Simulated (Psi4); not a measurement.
**CH3BCl (SMILES C[B]Cl) at UM06-L/aug-cc-pVDZ**

What is the vertical ionisation energy of CH3BCl at UM06-L/aug-cc-pVDZ? 

Program for the calculation: Psi4 1.11.

2 further runs of the same task are left out: 2 set aside as unsound or not needed.

## (1) The molecule

The species is CH3BCl (6 atoms), meant as a doublet with charge 0. As SMILES, `C[B]Cl`. Geometry: relaxed at PBE0-D4/def2-TZVP.

Bond lengths: C1–B2 1.544 Å, B2–Cl3 1.727 Å, C1–H4 1.099 Å, C1–H5 1.095 Å, C1–H6 1.091 Å. Angles: C1–B2–Cl3 126.1°, B2–C1–H4 106.5°, B2–C1–H5 113.2°, B2–C1–H6 113.0°, H4–C1–H5 107.2°, H4–C1–H6 106.6°, H5–C1–H6 109.9°.

## (2) Energy and gradient at UM06-L/aug-cc-pVDZ

The input, job.json:

```json
{
  "schema_name": "qcschema_input",
  "schema_version": 1,
  "molecule": {
    "schema_name": "qcschema_molecule",
    "schema_version": 2,
    "symbols": ["C", "B", "Cl", "H", "H", "H"],
    "geometry": [-0.5478316, 0.61453894, -0.59035044, 0.36906351, -2.00216483, 0.31690707, 2.77374001, -2.56190171, 2.45248656, -2.02862099, 1.21263725, 0.738316, 0.93390265, 2.0575338, -0.54745366, -1.42107405, 0.5582251, -2.45739985],
    "molecular_charge": 0,
    "molecular_multiplicity": 2,
    "fix_symmetry": "c1",
    "fix_com": true,
    "fix_orientation": true
  },
  "driver": "gradient",
  "model": {
    "method": "m06-l",
    "basis": "aug-cc-pVDZ"
  },
  "keywords": {
    "reference": "uks",
    "puream": true,
    "e_convergence": 1e-09,
    "d_convergence": 1e-08,
    "scf_type": "pk",
    "dft_radial_points": 99,
    "dft_spherical_points": 590,
    "maxiter": 100
  }
}
```

Command:

```bash
$ psi4 --qcschema job.json -n 1 --memory 2200MB
```

stdout:

```text
Psi4 1.11 release

gradient() will perform analytic gradient computation.

   => Loading Basis Set <=

    Name: AUG-CC-PVDZ
    Role: ORBITAL
    Keyword: BASIS

         ---------------------------------------------------------
                                   SCF
                              UKS Reference
                        1 Threads,   2098 MiB Core
         ---------------------------------------------------------

  ==> Geometry <==

    Molecular point group: c1
    Full point group: C1

    Geometry (in Bohr), charge = 0, multiplicity = 2:

       Center              X                  Y                   Z               Mass
    ------------   -----------------  -----------------  -----------------  -----------------
         C           -0.547831600000     0.614538940000    -0.590350440000    12.000000000000
         B            0.369063510000    -2.002164830000     0.316907070000    11.009305360000
         CL           2.773740010000    -2.561901710000     2.452486560000    34.968852682000
         H           -2.028620990000     1.212637250000     0.738316000000     1.007825032230
         H            0.933902650000     2.057533800000    -0.547453660000     1.007825032230
         H           -1.421074050000     0.558225100000    -2.457399850000     1.007825032230

  Running in c1 symmetry.

  Rotational constants: A =      1.97869  B =      0.07888  C =      0.07694 [cm^-1]
  Rotational constants: A =  59319.49439  B =   2364.85630  C =   2306.64524 [MHz]
  Nuclear repulsion =   76.029351733043185

  Charge       = 0
  Multiplicity = 2
  Electrons    = 31
  Nalpha       = 16
  Nbeta        = 15

  ==> Algorithm <==

  SCF Algorithm Type is PK.
  DIIS enabled.
  MOM disabled.
  Fractional occupation disabled.
  Guess Type is SAD.
  Energy threshold   = 1.00e-09
  Density threshold  = 1.00e-08
  Integral threshold = 1.00e-12

  ==> Primary Basis <==

  Basis Set: AUG-CC-PVDZ
    Blend: AUG-CC-PVDZ
    Number of shells: 44
    Number of basis functions: 100
    Number of Cartesian functions: 106
    Spherical Harmonics?: true
    Max angular momentum: 2

  ==> DFT Potential <==

   => LibXC <=

    Version 7.1.2

   => Composite Functional: M06-L <=

    M06-L Meta-GGA XC Functional

    Deriv               =              1
    GGA                 =           TRUE
    Meta                =           TRUE

    Exchange Hybrid     =          FALSE
    MP2 Hybrid          =          FALSE

   => Exchange Functionals <=

    1.0000   XC_MGGA_X_M06_L

   => Correlation Functionals <=

    1.0000   XC_MGGA_C_M06_L

   => LibXC Density Thresholds  <==

    XC_MGGA_C_M06_L:  1.00E-12
    XC_MGGA_X_M06_L:  1.00E-15

   => Molecular Quadrature <=

    Radial Scheme          =       TREUTLER
    Pruning Scheme         =           NONE
    Nuclear Scheme         =       TREUTLER

    Blocking Scheme        =         OCTREE
    BS radius alpha        =              1
    Pruning alpha          =              1
    Radial Points          =             99
    Spherical Points       =            590
    Total Points           =         337719
    Total Blocks           =           2518
    Max Points             =            256
    Max Functions          =            100
    Weights Tolerance      =       1.00E-15

  ==> Integral Setup <==

  Using in-core PK algorithm.
   Calculation information:
      Number of atoms:                   6
      Number of AO shells:              44
      Number of primitives:            124
      Number of atomic orbitals:       106
      Number of basis functions:       100

      Integral cutoff                 1.00e-12
      Number of threads:                 1

  Performing in-core PK
  Using 25507550 doubles for integral storage.
  We computed 489875 shell quartets total.
  Whereas there are 490545 unique shell quartets.

  ==> DiskJK: Disk-Based J/K Matrices <==

    J tasked:                  Yes
    K tasked:                   No
    wK tasked:                  No
    Memory [MiB]:              762
    Schwarz Cutoff:          1E-12

  Cached 33.4% of DFT collocation blocks in 0.784 [GiB].

  Minimum eigenvalue in the overlap matrix is 4.2668851335E-04.
  Reciprocal condition number of the overlap matrix is 4.5036649313E-05.
    Using symmetric orthogonalization.

  ==> Pre-Iterations <==

  SCF Guess: Superposition of Atomic Densities via on-the-fly atomic UHF (no occupation information).

   -------------------------
    Irrep   Nso     Nmo
   -------------------------
     A        100     100
   -------------------------
    Total     100     100
   -------------------------

  ==> Iterations <==

                        Total Energy        Delta E     RMS |[F,P]|

   @UKS iter SAD:  -524.43800306980211   -5.24438e+02   0.00000e+00
   @UKS iter   1:  -524.54013075658020   -1.02128e-01   8.27967e-03 DIIS/ADIIS
   @UKS iter   2:  -523.99781820570934    5.42313e-01   1.15339e-02 DIIS/ADIIS
   @UKS iter   3:  -524.92189487388316   -9.24077e-01   1.14913e-03 DIIS/ADIIS
   @UKS iter   4:  -524.92464078090870   -2.74591e-03   1.02546e-03 DIIS/ADIIS
   @UKS iter   5:  -524.93109891665358   -6.45814e-03   1.02421e-04 DIIS/ADIIS
   @UKS iter   6:  -524.93119176981304   -9.28532e-05   5.32735e-05 DIIS
   @UKS iter   7:  -524.93121252819549   -2.07584e-05   1.70064e-05 DIIS
   @UKS iter   8:  -524.93121525826268   -2.73007e-06   3.37162e-06 DIIS
   @UKS iter   9:  -524.93121535536193   -9.70992e-08   1.19087e-06 DIIS
   @UKS iter  10:  -524.93121536683759   -1.14757e-08   2.09334e-07 DIIS
   @UKS iter  11:  -524.93121536741137   -5.73777e-10   8.12502e-08 DIIS
   @UKS iter  12:  -524.93121536747014   -5.87761e-11   3.28743e-08 DIIS
   @UKS iter  13:  -524.93121536747844   -8.29914e-12   1.10419e-08 DIIS
   @UKS iter  14:  -524.93121536747935   -9.09495e-13   4.04228e-09 DIIS
  Energy and wave function converged.

  ==> Post-Iterations <==

   Electrons on quadrature grid:
      Nalpha   =   16.0000000198 ; deviation = 1.978e-08
      Nbeta    =   14.9999999096 ; deviation = -9.040e-08
      Ntotal   =   30.9999999294 ; deviation = -7.062e-08

   @Spin Contamination Metric:   4.623667853E-03
   @S^2 Expected:                7.500000000E-01
   @S^2 Observed:                7.546236679E-01
   @S   Expected:                5.000000000E-01
   @S   Observed:                5.000000000E-01

    Orbital Energies [Eh]
    ---------------------

    Alpha Occupied:

       1A   -101.203093     2A    -10.056106     3A     -9.425698
       4A     -7.130705     5A     -7.125296     6A     -7.123607
       7A     -6.710728     8A     -0.820220     9A     -0.687487
      10A     -0.458721    11A     -0.393929    12A     -0.389012
      13A     -0.365153    14A     -0.330549    15A     -0.316389
      16A     -0.169204

    Alpha Virtual:

      17A     -0.075480    18A     -0.012715    19A      0.003141
      20A      0.005872    21A      0.010481    22A      0.030662
      23A      0.038800    24A      0.051385    25A      0.077224
      26A      0.093328    27A      0.100368    28A      0.107263
      29A      0.112764    30A      0.123688    31A      0.131009
      32A      0.136189    33A      0.142319    34A      0.167647
      35A      0.187599    36A      0.205983    37A      0.219969
      38A      0.254400    39A      0.267651    40A      0.277764
      41A      0.293359    42A      0.314650    43A      0.318986
      44A      0.335551    45A      0.347681    46A      0.359761
      47A      0.373933    48A      0.375242    49A      0.415508
      50A      0.426188    51A      0.431912    52A      0.436973
      53A      0.459438    54A      0.467804    55A      0.486002
      56A      0.493473    57A      0.521676    58A      0.538339
      59A      0.577587    60A      0.597492    61A      0.609001
      62A      0.653202    63A      0.681905    64A      0.705626
      65A      0.808093    66A      0.825914    67A      0.847803
      68A      0.859379    69A      0.902865    70A      0.930263
      71A      0.972750    72A      0.987230    73A      1.026062
      74A      1.058727    75A      1.062561    76A      1.103385
      77A      1.171932    78A      1.192380    79A      1.225953
      80A      1.238027    81A      1.310783    82A      1.325635
      83A      1.447995    84A      1.477224    85A      1.540839
      86A      1.597702    87A      1.616141    88A      1.664314
      89A      1.792854    90A      1.868364    91A      1.894550
      92A      1.927722    93A      1.936340    94A      1.979268
      95A      2.185097    96A      2.347517    97A      2.375757
      98A      2.554760    99A      2.634195   100A      2.638498

    Beta Occupied:

       1A   -101.202557     2A    -10.055151     3A     -9.425297
       4A     -7.129940     5A     -7.125120     6A     -7.122433
       7A     -6.700058     8A     -0.815057     9A     -0.683143
      10A     -0.443942    11A     -0.387634    12A     -0.382347
      13A     -0.357845    14A     -0.327484    15A     -0.306744

    Beta Virtual:

      16A     -0.068295    17A     -0.042438    18A      0.013384
      19A      0.031461    20A      0.039311    21A      0.043288
      22A      0.069678    23A      0.072895    24A      0.082020
      25A      0.105996    26A      0.112433    27A      0.119075
      28A      0.125030    29A      0.131314    30A      0.141280
      31A      0.146480    32A      0.152802    33A      0.161442
      34A      0.177110    35A      0.185086    36A      0.206307
      37A      0.220676    38A      0.248420    39A      0.265741
      40A      0.277879    41A      0.305561    42A      0.313269
      43A      0.324551    44A      0.341562    45A      0.353812
      46A      0.367156    47A      0.379365    48A      0.389627
      49A      0.418201    50A      0.429284    51A      0.434021
      52A      0.436338    53A      0.462369    54A      0.463763
      55A      0.481577    56A      0.497931    57A      0.522823
      58A      0.547753    59A      0.577578    60A      0.594904
      61A      0.604685    62A      0.670197    63A      0.696698
      64A      0.716520    65A      0.813259    66A      0.827672
      67A      0.851199    68A      0.860310    69A      0.905300
      70A      0.949457    71A      0.986356    72A      0.999367
      73A      1.032307    74A      1.063932    75A      1.073431
      76A      1.112205    77A      1.173250    78A      1.196172
      79A      1.227908    80A      1.241873    81A      1.316056
      82A      1.330530    83A      1.458196    84A      1.487885
      85A      1.541541    86A      1.604815    87A      1.616810
      88A      1.668893    89A      1.796388    90A      1.869212
      91A      1.891584    92A      1.927834    93A      1.934901
      94A      1.985033    95A      2.185954    96A      2.350536
      97A      2.378583    98A      2.555876    99A      2.630523
     100A      2.638813

    Final Occupation by Irrep:
              A
    DOCC [    15 ]
    SOCC [     1 ]
    NA   [    16 ]
    NB   [    15 ]

  @UKS Final Energy:  -524.93121536747935

   => Energetics <=

    Nuclear Repulsion Energy =             76.0293517330431854
    One-Electron Energy =                -872.0594001967322129
    Two-Electron Energy =                 309.9560695466949483
    DFT Exchange-Correlation Energy =     -38.8572364504852601
    Empirical Dispersion Energy =           0.0000000000000000
    VV10 Nonlocal Energy =                  0.0000000000000000
    Total Energy =                       -524.9312153674793535

  UHF NO Occupations:
  HONO-2 :   14  A 1.9992309
  HONO-1 :   15  A 1.9986285
  HONO-0 :   16  A 1.0000000
  LUNO+0 :   17  A 0.0013715
  LUNO+1 :   18  A 0.0007691
  LUNO+2 :   19  A 0.0000799
  LUNO+3 :   20  A 0.0000579

Computation Completed

Properties will be evaluated at   0.000000,   0.000000,   0.000000 [a0]

Properties computed using the SCF density matrix

 Multipole Moments:

 ------------------------------------------------------------------------------------
     Multipole            Electronic (a.u.)      Nuclear  (a.u.)        Total (a.u.)
 ------------------------------------------------------------------------------------

 L = 1.  Multiply by 2.5417464519 to convert [e a0] to [Debye]
 Dipole X            :        -43.4269304           43.1961157           -0.2308147
 Dipole Y            :         46.5258236          -46.0475234            0.4783002
 Dipole Z            :        -37.6568921           37.4681667           -0.1887254
 Magnitude           :                                                    0.5636167

 ------------------------------------------------------------------------------------

	total time  =        101 seconds =       1.68 minutes

         ------------------------------------------------------------
                                   SCF GRAD
         ------------------------------------------------------------

  ==> Geometry <==

    Molecular point group: c1
    Full point group: C1

    Geometry (in Bohr), charge = 0, multiplicity = 2:

       Center              X                  Y                   Z               Mass
    ------------   -----------------  -----------------  -----------------  -----------------
         C           -0.547831600000     0.614538940000    -0.590350440000    12.000000000000
         B            0.369063510000    -2.002164830000     0.316907070000    11.009305360000
         CL           2.773740010000    -2.561901710000     2.452486560000    34.968852682000
         H           -2.028620990000     1.212637250000     0.738316000000     1.007825032230
         H            0.933902650000     2.057533800000    -0.547453660000     1.007825032230
         H           -1.421074050000     0.558225100000    -2.457399850000     1.007825032230

  Nuclear repulsion =   76.029351733043185

  ==> Basis Set <==

  Basis Set: AUG-CC-PVDZ
    Blend: AUG-CC-PVDZ
    Number of shells: 44
    Number of basis functions: 100
    Number of Cartesian functions: 106
    Spherical Harmonics?: true
    Max angular momentum: 2

  ==> DirectJKGrad: Integral-Direct SCF Gradients <==

    Gradient:                    1
    J tasked:                  Yes
    K tasked:                   No
    wK tasked:                  No
    Integrals threads:           1
    Schwarz Cutoff:          1E-12

  ==> DFT Potential <==

   => LibXC <=

    Version 7.1.2

   => Composite Functional: M06-L <=

    M06-L Meta-GGA XC Functional

    Deriv               =              1
    GGA                 =           TRUE
    Meta                =           TRUE

    Exchange Hybrid     =          FALSE
    MP2 Hybrid          =          FALSE

   => Exchange Functionals <=

    1.0000   XC_MGGA_X_M06_L

   => Correlation Functionals <=

    1.0000   XC_MGGA_C_M06_L

   => LibXC Density Thresholds  <==

    XC_MGGA_C_M06_L:  1.00E-12
    XC_MGGA_X_M06_L:  1.00E-15

   => Molecular Quadrature <=

    Radial Scheme          =       TREUTLER
    Pruning Scheme         =           NONE
    Nuclear Scheme         =       TREUTLER

    Blocking Scheme        =         OCTREE
    BS radius alpha        =              1
    Pruning alpha          =              1
    Radial Points          =             99
    Spherical Points       =            590
    Total Points           =         337719
    Total Blocks           =           2518
    Max Points             =            256
    Max Functions          =            100
    Weights Tolerance      =       1.00E-15

  -Total Gradient:
     Atom            X                  Y                   Z
    ------   -----------------  -----------------  -----------------
       1       -0.002920631970     0.004875327141    -0.002608799724
       2        0.008847547839    -0.001438778646     0.007621487075
       3       -0.007855159847     0.001129985377    -0.006908640550
       4        0.001695005597    -0.001257348553    -0.001025468642
       5       -0.001486184899    -0.002846840243     0.000042927130
       6        0.001661736176    -0.000441453451     0.002815975711

	total time  =         18 seconds =       0.30 minutes

    Psi4 run time: 0:01:59.06
```

The result, in JSON:

```text
{
 "driver": "gradient",
 "model": {
  "method": "m06-l",
  "basis": "aug-cc-pVDZ"
 },
 "success": true,
 "return_result": [-0.002920631969892753, 0.004875327140613419, -0.002608799724059349, 0.008847547838517072, -0.0014387786456325768, 0.007621487074522898, -0.00785515984668661, 0.0011299853773668739, -0.006908640550399553, 0.0016950055974749856, -0.0012573485528524844, -0.001025468641856514, -0.0014861848992151344, -0.0028468402433665385, 4.292712996870648e-05, 0.0016617361756771087, -0.0004414534505783191, 0.002815975711380092],
 "properties": {
  "calcinfo_nbasis": 100,
  "calcinfo_nmo": 100,
  "calcinfo_nalpha": 16,
  "calcinfo_nbeta": 15,
  "calcinfo_natom": 6,
  "nuclear_repulsion_energy": 76.02935173304319,
  "return_energy": -524.9312153674794,
  "return_gradient": [-0.002920631969892753, 0.004875327140613419, -0.002608799724059349, 0.008847547838517072, -0.0014387786456325768, 0.007621487074522898, -0.00785515984668661, 0.0011299853773668739, -0.006908640550399553, 0.0016950055974749856, -0.0012573485528524844, -0.001025468641856514, -0.0014861848992151344, -0.0028468402433665385, 4.292712996870648e-05, 0.0016617361756771087, -0.0004414534505783191, 0.002815975711380092],
  "scf_one_electron_energy": -872.0594001967322,
  "scf_two_electron_energy": 309.95606954669495,
  "scf_xc_energy": -38.85723645048526,
  "scf_dipole_moment": [-0.23081465769791265, 0.47830020091974745, -0.18872541371773366],
  "scf_total_energy": -524.9312153674794,
  "scf_total_gradient": [-0.002920631969892753, 0.004875327140613419, -0.002608799724059349, 0.008847547838517072, -0.0014387786456325768, 0.007621487074522898, -0.00785515984668661, 0.0011299853773668739, -0.006908640550399553, 0.0016950055974749856, -0.0012573485528524844, -0.001025468641856514, -0.0014861848992151344, -0.0028468402433665385, 4.292712996870648e-05, 0.0016617361756771087, -0.0004414534505783191, 0.002815975711380092],
  "scf_iterations": 14
 }
}
```

Run time: 2 min. Hardware: 1 thread of AMD EPYC 7R43 (Zen 3), shared host; peak memory 1.3 GiB.

(Part 1 of 2 ends here.)
